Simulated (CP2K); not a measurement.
# SiH4 (silane): HF/STO-3G

Aim: the vertical singlet–triplet gap of SiH4 (silane) at HF/STO-3G, from 2 runs. 

Program for the calculation: CP2K 2026.2.

3 further runs of the same task are left out: 2 that didn't finish, 1 set aside as unsound or not needed.

**1. Starting point**

SiH4 has 5 atoms, charge 0, and is taken as a singlet. SMILES: `[SiH4]`. The shape is that of a PBE0-D4/def2-TZVP optimisation.

Bond lengths: Si1–H2 1.485 Å, Si1–H3 1.485 Å, Si1–H4 1.485 Å, Si1–H5 1.485 Å. Angles: H2–Si1–H3 109.5°, H2–Si1–H4 109.5°, H2–Si1–H5 109.5°, H3–Si1–H4 109.5°, H3–Si1–H5 109.5°, H4–Si1–H5 109.5°.

**2. The energy at HF/STO-3G**

Input file gas.inp:

```
&GLOBAL
  PROJECT_NAME gas
  RUN_TYPE ENERGY
  PRINT_LEVEL MEDIUM
&END

&FORCE_EVAL
  METHOD QUICKSTEP
  &DFT
    BASIS_SET_FILE_NAME ./sto_3g.basis
    POTENTIAL_FILE_NAME POTENTIAL
    &QS
      METHOD GAPW
      EPS_DEFAULT 1.0E-10
    &END
    &MGRID
      CUTOFF 280
      REL_CUTOFF 50
      NGRIDS 4
    &END
    &POISSON
      PERIODIC NONE
      POISSON_SOLVER MULTIPOLE
    &END
    &SCF
      SCF_GUESS ATOMIC
      EPS_SCF 1.0E-06
      MAX_SCF 30
      &OT
        MINIMIZER DIIS
        PRECONDITIONER FULL_ALL
      &END
      &OUTER_SCF
        EPS_SCF 1.0E-06
        MAX_SCF 8
      &END
    &END
    &XC
      &XC_FUNCTIONAL NONE
      &END
      &HF
        FRACTION 1
        &SCREENING
          EPS_SCHWARZ 1.0E-10
        &END
        &MEMORY
          MAX_MEMORY 1050
        &END
      &END
    &END
    &PRINT
      &MOMENTS
        PERIODIC F
        REFERENCE COM
        MAX_MOMENT 1
      &END
      &MO_CUBES
        NLUMO 5
        NHOMO -1
        WRITE_CUBE F
      &END
      &LOWDIN ON
      &END
      &HIRSHFELD OFF
      &END
    &END
  &END
  &SUBSYS
    &CELL
      ABC 9.3 9.1 9.2
      PERIODIC NONE
    &END
    &COORD
      UNIT bohr
      Si     0.0000000     0.0000000    -0.0001890
      H      1.8284990    -1.3008875     1.6835570
      H     -2.5152255     0.0848487     1.2396603
      H     -0.1986102    -1.3989643    -2.4237627
      H      0.8853367     2.6150030    -0.4992656
    &END
    &TOPOLOGY
      &CENTER_COORDINATES
      &END
    &END
    &KIND Si
      BASIS_SET STO-3G
      POTENTIAL ALL
      LEBEDEV_GRID 194
      RADIAL_GRID 100
    &END
    &KIND H
      BASIS_SET STO-3G
      POTENTIAL ALL
      LEBEDEV_GRID 194
      RADIAL_GRID 100
    &END
  &END
&END
```

On the command line:

```
OMP_NUM_THREADS=1 cp2k.psmp gas.inp > gas.out
```

What it wrote:

```text
CP2K| version string:                                       CP2K version 2026.2
[...]
 GLOBAL| Method name                                                        CP2K
[...]
 GLOBAL| Run type                                                         ENERGY
[...]
 DFT| Spin restricted Kohn-Sham (RKS) calculation                            RKS
 DFT| Multiplicity                                                             1
[...]
 DFT| Charge                                                                   0
[...]
 QS| Method:                                                                GAPW
[...]
 QS| Density cutoff [a.u.]:                                                140.0
[...]
 QS| Relative density cutoff [a.u.]:                                        25.0
[...]
                             - Atoms:                                          5
[...]
                             - Spherical basis functions:                     13
[...]
 Number of electrons:                                                         18
[...]
     1 OT DIIS     0.15E+00    0.3     1.04313225      -271.4612338419 -2.71E+02
[...]
    30 OT DIIS     0.15E+00    0.2     0.00000080      -287.9097600041 -5.01E-11
  *** SCF run converged in    30 steps ***
[...]
  Overlap energy of the core charge distribution:               0.00000012880158
  Self energy of the core charge distribution:               -131.30230308020512
  Core Hamiltonian energy:                                   -155.19853182828112
  Hartree energy:                                              26.52503013875070
  Exchange-correlation energy:                                  0.00000000000000
  Hartree-Fock Exchange energy:                               -21.86448471729701
[...]
                     Mulliken Population Analysis
 #  Atom  Element  Kind  Atomic population                           Net charge
       1     Si       1         13.378085                              0.621915
       2     H        2          1.155601                             -0.155601
       3     H        2          1.155452                             -0.155452
       4     H        2          1.155463                             -0.155463
       5     H        2          1.155399                             -0.155399
 # Total charge                             18.000000                  0.000000
[...]
  Dipole moment [Debye]
    X= -0.5326307E-03 Y=  0.8410576E-03 Z= -0.1099882E-02  Total=      0.0014835
[...]
 HOMO - LUMO gap [eV] :   25.488972
 ENERGY| Total FORCE_EVAL ( QS ) energy [hartree]           -287.909760004056807
[...]
```

It took 9 s on 1 thread of Intel Xeon Platinum 8488C (Sapphire Rapids), shared host; peak memory 0.48 GiB.

**3. The triplet, same level**

Input file gas.inp:

```
&global
  project_name gas
  run_type ENERGY
  print_level MEDIUM
&end global

&force_eval
  method Quickstep
  &dft
    basis_set_file_name ./sto_3g.basis
    potential_file_name POTENTIAL
    multiplicity 3
    spin_polarized T
    &qs
      method GAPW
      eps_default 1.0E-10
    &end qs
    &mgrid
      cutoff 280
      rel_cutoff 50
      ngrids 4
    &end mgrid
    &poisson
      periodic NONE
      poisson_solver MULTIPOLE
    &end poisson
    &scf
      scf_guess ATOMIC
      eps_scf 1.0E-07
      max_scf 150
      added_mos 10
      &diagonalization
        algorithm STANDARD
      &end diagonalization
      &mixing
        method DIRECT_P_MIXING
        alpha 0.4
      &end mixing
    &end scf
    &xc
      &xc_functional NONE
      &end xc_functional
      &hf
        fraction 1
        &screening
          eps_schwarz 1.0E-10
        &end screening
        &memory
          max_memory 1050
        &end memory
      &end hf
    &end xc
    &print
      &moments
        periodic F
        reference COM
        max_moment 1
      &end moments
      &mo ON
        energies T
        occupation_numbers T
        ndigits 6
        &each
          qs_scf 0
        &end each
        add_last NUMERIC
      &end mo
      &lowdin ON
      &end lowdin
      &hirshfeld OFF
      &end hirshfeld
      &mo_molden ON
        ndigits 8
      &end mo_molden
    &end print
  &end dft
  &subsys
    &cell
      abc 9.3 9.1 9.2
      periodic NONE
    &end cell
    &coord
      Si     0.000000     0.000000    -0.000100
      H      0.967600    -0.688400     0.890900
      H     -1.331000     0.044900     0.656000
      H     -0.105100    -0.740300    -1.282600
      H      0.468500     1.383800    -0.264200
    &end coord
    &topology
      &center_coordinates
      &end center_coordinates
    &end topology
    &kind Si
      basis_set STO-3G
      potential ALL
      lebedev_grid 194
      radial_grid 100
    &end kind
    &kind H
      basis_set STO-3G
      potential ALL
      lebedev_grid 194
      radial_grid 100
    &end kind
  &end subsys
&end force_eval
```

On the command line:

```
OMP_NUM_THREADS=1 cp2k.psmp gas.inp > gas.out
```

What it wrote, cut to the lines that bear on the results:

```text
CP2K| version string:                                       CP2K version 2026.2
[...]
 GLOBAL| Method name                                                        CP2K
[...]
 GLOBAL| Run type                                                         ENERGY
[...]
 DFT| Spin unrestricted (spin-polarized) Kohn-Sham calculation               UKS
 DFT| Multiplicity                                                             3
[...]
 DFT| Charge                                                                   0
[...]
 QS| Method:                                                                GAPW
[...]
 QS| Density cutoff [a.u.]:                                                140.0
[...]
 QS| Relative density cutoff [a.u.]:                                        25.0
[...]
                             - Atoms:                                          5
[...]
                             - Spherical basis functions:                     13
[...]
 Number of electrons:                                                         10
[...]
     1 P_Mix/Diag. 0.40E+00    0.4     0.94680934      -287.2773404726 -2.87E+02
[...]
    62 DIIS/Diag.  0.21E-07    0.3     0.00000006      -287.4037117976  1.76E-11
  *** SCF run converged in    62 steps ***
[...]
  Overlap energy of the core charge distribution:               0.00000012880157
  Self energy of the core charge distribution:               -131.30230308020512
  Core Hamiltonian energy:                                   -154.48128358791362
  Hartree energy:                                              26.32200790577809
  Exchange-correlation energy:                                  0.00000000000000
  Hartree-Fock Exchange energy:                               -21.96700947059234
[...]
  Ideal and single determinant S**2 :                    2.000000       2.001935
[...]
                     Mulliken Population Analysis
 #  Atom  Element  Kind  Atomic population (alpha,beta) Net charge  Spin moment
       1     Si       1         7.064527     6.419925     0.515548     0.644602
       2     H        2         0.578570     0.602871    -0.181441    -0.024301
[...]
  Dipole moment [Debye]
    X=  0.3348993E+00 Y= -0.5534692E+00 Z= -0.1527678E+00  Total=      0.6646982
 ENERGY| Total FORCE_EVAL ( QS ) energy [hartree]           -287.403711797573010
[...]
```

Run time: 25 s. Hardware: 1 thread of Intel Xeon Platinum 8488C (Sapphire Rapids), shared host; peak memory 0.5 GiB.

**4. Results**

Level: HF/STO-3G.

| quantity | value |
| --- | --- |
| singlet: total energy | -287.90976 Eh |
| singlet: dipole moment | 0.00 D |
| singlet: HOMO energy | -11.44 eV |
| singlet: LUMO energy | 14.05 eV |
| singlet: HOMO–LUMO gap | 25.49 eV |
| triplet: total energy | -287.40371 Eh |
| triplet: dipole moment | 0.66 D |
| triplet: ⟨S²⟩ | 2.002 |
| vertical energy of the triplet above the singlet | 13.770 eV |

What this shows: At this shape the triplet lies 13.77 eV (318 kcal/mol) above the singlet. In a minimal basis such a difference can be off by several eV, whatever the method.
